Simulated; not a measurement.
A nudged elastic band was laid between two geometries of CH5B + ClH (9 atoms, charge 0, multiplicity 1).

These are results of RKS revPBE-D4/def2-SVP, not measurements.

```yaml
movable_images: 7
climbing_image: yes
spring: 5.0 eV/Å²
optimiser: quadratic models (default)
start_path: through a guess of the saddle point
force_threshold: 0.03 eV/Å
iteration_limit: 60
end_points: relaxed
```

Initial state:

```xyz
9
Properties=species:S:1:pos:R:3
B 0.078 -0.117 0.026
H 0.113 -0.362 1.232
C 1.406 -0.055 -0.796
H 1.584 -1.117 -1.101
H 1.331 0.522 -1.739
H 2.302 0.262 -0.227
H -1.020 -0.127 -0.498
Cl -0.136 2.529 0.995
H -0.044 1.390 1.636
```

Final state:

```xyz
9
Properties=species:S:1:pos:R:3
B 0.018 0.818 -0.697
H 0.119 -0.586 2.756
C 1.396 0.135 -0.975
H 1.397 -0.860 -0.470
H 1.491 -0.098 -2.059
H 2.282 0.705 -0.638
H -1.039 0.342 -1.069
Cl -0.098 2.342 0.201
H 0.047 0.125 2.481
```

(1) What changes between the two ends?

(2) Give the energies along the band, and the barrier.

(3) What is the geometry of the highest image?

(4) What are the harmonic wavenumbers there?

Results:

(1) Bonds broken: B1–H2, Cl8–H9. Bonds formed: B1–Cl8, H2–H9. CH5B + ClH becomes CH4BCl + H2.

(2) The run converged. The highest image is number 1 of 0 to 8, 0.095 eV above the first end and 0.994 eV above the last; the last end lies 0.899 eV below the first. A vibrational analysis at the climbing image gives one clearly imaginary mode, 347i cm⁻¹: a first-order saddle point. The orbitals stay closed-shell, which can raise the energy where a bond breaks towards radicals; this wasn't checked here.

```json
{"image": "0", "path coordinate (Å)": "0.00", "energy (eV)": "0.000", "B1–H2 (Å)": "1.23", "Cl8–H9 (Å)": "1.31", "B1–Cl8 (Å)": "2.83"}
{"image": "1", "path coordinate (Å)": "0.73", "energy (eV)": "0.095", "B1–H2 (Å)": "1.29", "Cl8–H9 (Å)": "1.47", "B1–Cl8 (Å)": "2.25"}
{"image": "2", "path coordinate (Å)": "1.19", "energy (eV)": "-0.222", "B1–H2 (Å)": "1.47", "Cl8–H9 (Å)": "1.87", "B1–Cl8 (Å)": "1.96"}
{"image": "3", "path coordinate (Å)": "1.65", "energy (eV)": "-0.576", "B1–H2 (Å)": "1.83", "Cl8–H9 (Å)": "2.29", "B1–Cl8 (Å)": "1.83"}
{"image": "4", "path coordinate (Å)": "2.11", "energy (eV)": "-0.770", "B1–H2 (Å)": "2.26", "Cl8–H9 (Å)": "2.65", "B1–Cl8 (Å)": "1.79"}
{"image": "5", "path coordinate (Å)": "2.58", "energy (eV)": "-0.858", "B1–H2 (Å)": "2.66", "Cl8–H9 (Å)": "2.97", "B1–Cl8 (Å)": "1.78"}
{"image": "6", "path coordinate (Å)": "3.04", "energy (eV)": "-0.888", "B1–H2 (Å)": "3.05", "Cl8–H9 (Å)": "3.18", "B1–Cl8 (Å)": "1.77"}
{"image": "7", "path coordinate (Å)": "3.50", "energy (eV)": "-0.897", "B1–H2 (Å)": "3.39", "Cl8–H9 (Å)": "3.22", "B1–Cl8 (Å)": "1.77"}
{"image": "8", "path coordinate (Å)": "3.96", "energy (eV)": "-0.899", "B1–H2 (Å)": "3.73", "Cl8–H9 (Å)": "3.18", "B1–Cl8 (Å)": "1.77"}
```

(3) 
```xyz
9
Properties=species:S:1:pos:R:3
B 0.050 0.155 0.065
H 0.120 -0.234 1.292
C 1.390 0.005 -0.748
H 1.530 -1.074 -0.986
H 1.340 0.543 -1.717
H 2.292 0.345 -0.200
H -1.068 -0.029 -0.366
Cl -0.085 2.274 0.794
H 0.044 0.938 1.395
```

(4) 347i, 192, 217, 522, 621, 733, 784, 931, 987, 1016, 1138, 1281, 1298, 1385, 1402, 1631, 2196, 2594, 2961, 3042, 3074 cm⁻¹.

Run time: 3.5 min on 1 thread of Arm Neoverse V1 (shared host), peak memory 0.13 GiB.
